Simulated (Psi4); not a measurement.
# BH (SMILES [BH]) at PBE0/def2-TZVPPD, part 2 of 2

Psi4 1.11. The steps go on from the part before.

## (3) The triplet: the energy at UPBE0/def2-TZVPPD

Input file bh.dat:

```
memory 1600 mb

molecule m {
  0 3
  B      0.000000     0.000000     0.000000
  H      0.000000     0.000000     1.232400
  symmetry c1
  no_reorient
  no_com
}

set globals {
  reference uks
  puream true
  e_convergence 1e-09
  d_convergence 1e-08
  scf_type pk
  dft_radial_points 99
  dft_spherical_points 590
  maxiter 200
}

energy('pbe0/def2-TZVPPD')
```

The run is started by

```console
psi4 -n 1 bh.dat bh.out
```

bh.out:

```text
Psi4 1.11 release

   => Loading Basis Set <=

    Name: DEF2-TZVPPD
    Role: ORBITAL
    Keyword: BASIS

         ---------------------------------------------------------
                                   SCF
                              UKS Reference
                        1 Threads,   1525 MiB Core
         ---------------------------------------------------------

  ==> Geometry <==

    Molecular point group: c1
    Full point group: C_inf_v

    Geometry (in Angstrom), charge = 0, multiplicity = 3:

       Center              X                  Y                   Z               Mass
    ------------   -----------------  -----------------  -----------------  -----------------
         B            0.000000000000     0.000000000000     0.000000000000    11.009305360000
         H            0.000000000000     0.000000000000     1.232400000000     1.007825032230

  Running in c1 symmetry.

  Rotational constants: A = ************  B =     11.01306  C =     11.01306 [cm^-1]
  Rotational constants: A = ************  B = 330163.21048  C = 330163.21048 [MHz]
  Nuclear repulsion =    2.146937725860111

  Charge       = 0
  Multiplicity = 3
  Electrons    = 6
  Nalpha       = 4
  Nbeta        = 2

  ==> Algorithm <==

  SCF Algorithm Type is PK.
  DIIS enabled.
  MOM disabled.
  Fractional occupation disabled.
  Guess Type is SAD.
  Energy threshold   = 1.00e-09
  Density threshold  = 1.00e-08
  Integral threshold = 1.00e-12

  ==> Primary Basis <==

  Basis Set: DEF2-TZVPPD
    Blend: DEF2-TZVPPD
    Number of shells: 20
    Number of basis functions: 54
    Number of Cartesian functions: 61
    Spherical Harmonics?: true
    Max angular momentum: 3

  ==> DFT Potential <==

   => LibXC <=

    Version 7.1.2

   => Composite Functional: PBE0 <=

    PBE0 Hyb-GGA Exchange-Correlation Functional

    Deriv               =              1
    GGA                 =           TRUE
    Meta                =          FALSE

    Exchange Hybrid     =           TRUE
    MP2 Hybrid          =          FALSE

   => Exchange Functionals <=

    0.7500   Perdew, Burke & Ernzerhof

   => Exact (HF) Exchange <=

    0.2500               HF

   => Correlation Functionals <=

    1.0000   Perdew, Burke & Ernzerhof

   => LibXC Density Thresholds  <==

    XC_HYB_GGA_XC_PBEH:  1.00E-15

   => Molecular Quadrature <=

    Radial Scheme          =       TREUTLER
    Pruning Scheme         =           NONE
    Nuclear Scheme         =       TREUTLER

    Blocking Scheme        =         OCTREE
    BS radius alpha        =              1
    Pruning alpha          =              1
    Radial Points          =             99
    Spherical Points       =            590
    Total Points           =         114298
    Total Blocks           =            914
    Max Points             =            256
    Max Functions          =             54
    Weights Tolerance      =       1.00E-15

  ==> Integral Setup <==

  Using in-core PK algorithm.
   Calculation information:
      Number of atoms:                   2
      Number of AO shells:              20
      Number of primitives:             31
      Number of atomic orbitals:        61
      Number of basis functions:        54

      Integral cutoff                 1.00e-12
      Number of threads:                 1

  Performing in-core PK
  Using 2206710 doubles for integral storage.
  We computed 22155 shell quartets total.
  Whereas there are 22155 unique shell quartets.

  ==> DiskJK: Disk-Based J/K Matrices <==

    J tasked:                  Yes
    K tasked:                  Yes
    wK tasked:                  No
    Memory [MiB]:              967
    Schwarz Cutoff:          1E-12

  Cached 100.0% of DFT collocation blocks in 0.173 [GiB].

  Minimum eigenvalue in the overlap matrix is 1.0245430704E-03.
  Reciprocal condition number of the overlap matrix is 2.0743038595E-04.
    Using symmetric orthogonalization.

  ==> Pre-Iterations <==

  SCF Guess: Superposition of Atomic Densities via on-the-fly atomic UHF (no occupation information).

   -------------------------
    Irrep   Nso     Nmo
   -------------------------
     A         54      54
   -------------------------
    Total      54      54
   -------------------------

  ==> Iterations <==

                        Total Energy        Delta E     RMS |[F,P]|

   @UKS iter SAD:   -24.81164860318616   -2.48116e+01   0.00000e+00
   @UKS iter   1:   -25.20249461194893   -3.90846e-01   2.35427e-03 ADIIS/DIIS
   @UKS iter   2:   -25.21300371819227   -1.05091e-02   7.11814e-04 ADIIS/DIIS
   @UKS iter   3:   -25.21415329625161   -1.14958e-03   7.53610e-05 DIIS
   @UKS iter   4:   -25.21417640000629   -2.31038e-05   2.98453e-05 DIIS
   @UKS iter   5:   -25.21417885653619   -2.45653e-06   5.26368e-06 DIIS
   @UKS iter   6:   -25.21417908570215   -2.29166e-07   1.23629e-06 DIIS
   @UKS iter   7:   -25.21417909570847   -1.00063e-08   2.40813e-07 DIIS
   @UKS iter   8:   -25.21417909604468   -3.36208e-10   4.30711e-08 DIIS
   @UKS iter   9:   -25.21417909605515   -1.04698e-11   3.29661e-09 DIIS
  Energy and wave function converged.

  ==> Post-Iterations <==

   Electrons on quadrature grid:
      Nalpha   =    4.0000000011 ; deviation = 1.141e-09
      Nbeta    =    2.0000000003 ; deviation = 2.799e-10
      Ntotal   =    6.0000000014 ; deviation = 1.421e-09

   @Spin Contamination Metric:   1.447620469E-03
   @S^2 Expected:                2.000000000E+00
   @S^2 Observed:                2.001447620E+00
   @S   Expected:                1.000000000E+00
   @S   Observed:                1.000000000E+00

    Orbital Energies [Eh]
    ---------------------

    Alpha Occupied:

       1A     -6.871527     2A     -0.507683     3A     -0.313145
       4A     -0.203354

    Alpha Virtual:

       5A     -0.098931     6A      0.013816     7A      0.083141
       8A      0.098377     9A      0.115588    10A      0.118676
      11A      0.125646    12A      0.128559    13A      0.136436
      14A      0.149125    15A      0.196229    16A      0.236740
      17A      0.290458    18A      0.292581    19A      0.348290
      20A      0.462610    21A      0.507994    22A      0.514204
      23A      0.517639    24A      0.524506    25A      0.738991
      26A      0.868575    27A      0.882020    28A      0.903586
      29A      1.008645    30A      1.040443    31A      1.040836
      32A      1.379641    33A      1.662400    34A      1.666875
      35A      1.685021    36A      1.687202    37A      1.843020
      38A      1.849909    39A      1.857128    40A      1.866267
      41A      1.931706    42A      1.999493    43A      2.000603
      44A      2.452662    45A      2.897690    46A      3.416117
      47A      3.416952    48A      3.905771    49A      3.907968
      50A      4.177674    51A      4.178894    52A      4.301068
      53A      4.560277    54A     13.805200

    Beta Occupied:

       1A     -6.845769     2A     -0.449343

    Beta Virtual:

       3A     -0.102487     4A     -0.051881     5A     -0.016008
       6A      0.035625     7A      0.110850     8A      0.139326
       9A      0.143290    10A      0.152275    11A      0.156642
      12A      0.157974    13A      0.179831    14A      0.202796
      15A      0.232205    16A      0.280138    17A      0.310004
      18A      0.319002    19A      0.379814    20A      0.507735
      21A      0.571063    22A      0.572673    23A      0.572948
      24A      0.593538    25A      0.784236    26A      0.931622
      27A      0.941080    28A      0.965449    29A      1.047764
      30A      1.062459    31A      1.076296    32A      1.417047
      33A      1.739271    34A      1.739481    35A      1.763924
      36A      1.764719    37A      1.922256    38A      1.945061
      39A      1.948775    40A      1.955609    41A      2.045225
      42A      2.059154    43A      2.089405    44A      2.505067
      45A      2.929585    46A      3.443439    47A      3.443542
      48A      3.928847    49A      3.939262    50A      4.202992
      51A      4.217122    52A      4.331168    53A      4.587761
      54A     13.843363

    Final Occupation by Irrep:
              A
    DOCC [     2 ]
    SOCC [     2 ]
    NA   [     4 ]
    NB   [     2 ]

  @UKS Final Energy:   -25.21417909605515

   => Energetics <=

    Nuclear Repulsion Energy =              2.1469377258601106
    One-Electron Energy =                 -37.2142305200108865
    Two-Electron Energy =                  13.0846787359701366
    DFT Exchange-Correlation Energy =      -3.2315650378745175
    Empirical Dispersion Energy =           0.0000000000000000
    VV10 Nonlocal Energy =                  0.0000000000000000
    Total Energy =                        -25.2141790960551546

  UHF NO Occupations:
  HONO-2 :    2  A 1.9992767
  HONO-1 :    3  A 1.0000000
  HONO-0 :    4  A 1.0000000
  LUNO+0 :    5  A 0.0007233
  LUNO+1 :    6  A 0.0000008
  LUNO+2 :    7  A 0.0000000
  LUNO+3 :    8  A 0.0000000

Computation Completed

Properties will be evaluated at   0.000000,   0.000000,   0.000000 [a0]

Properties computed using the SCF density matrix

 Multipole Moments:

 ------------------------------------------------------------------------------------
     Multipole            Electronic (a.u.)      Nuclear  (a.u.)        Total (a.u.)
 ------------------------------------------------------------------------------------

 L = 1.  Multiply by 2.5417464519 to convert [e a0] to [Debye]
 Dipole X            :          0.0000000            0.0000000            0.0000000
 Dipole Y            :          0.0000000            0.0000000            0.0000000
 Dipole Z            :         -2.2507227            2.3288985            0.0781757
 Magnitude           :                                                    0.0781757

 ------------------------------------------------------------------------------------

	total time  =          4 seconds =       0.07 minutes

    Psi4 run time: 0:00:04.25
```

It took 5.4 s on 1 thread of AMD EPYC 7R43 (Zen 3), shared host; peak memory 0.4 GiB.

## (4) Results

What follows sums up all 2 parts.

At PBE0/def2-TZVPPD:

| quantity | value |
| --- | --- |
| singlet: total energy | -25.24769 Eh |
| singlet: dipole moment | 1.59 D |
| singlet: HOMO energy | -6.67 eV |
| singlet: LUMO energy | -2.35 eV |
| singlet: HOMO–LUMO gap | 4.32 eV |
| singlet: largest force on an atom | 0.151 eV/Å |
| triplet: total energy | -25.21418 Eh |
| triplet: dipole moment | 0.20 D |
| triplet: HOMO energy (highest over α and β) | -5.53 eV |
| triplet: LUMO energy (lowest over α and β) | -2.79 eV |
| triplet: ⟨S²⟩ | 2.001 |
| vertical energy of the triplet above the singlet | 0.912 eV |

In words: At this shape the triplet lies 0.91 eV (88.0 kJ/mol) above the singlet.
